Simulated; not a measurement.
CaB6-type CaB6, treated with BLYP (PAW).

Run with plane-wave cutoff 520 eV, 8×8×8 k mesh, Fermi–Dirac smearing 0.01 eV, scalar-relativistic PAW data made under PBE.

Response to compression and expansion:

Shape and atoms are relaxed at each volume.

```csv
V (Å³/atom),P (GPa),direct gap at Γ (eV)
9.906,6.35,3.201
10.113,3.02,3.192
10.319,0.00,3.186
10.525,-2.73,3.185
10.732,-5.23,3.184
```

The band edges lie at and near X, not at Γ. There the sampled k points leave 0.02 eV between the bands at the equilibrium volume, which is too little to tell a true gap from bands that cross between those points (a semimetal).

Note: the bulk modulus comes from volumes at which shape and atoms were relaxed.
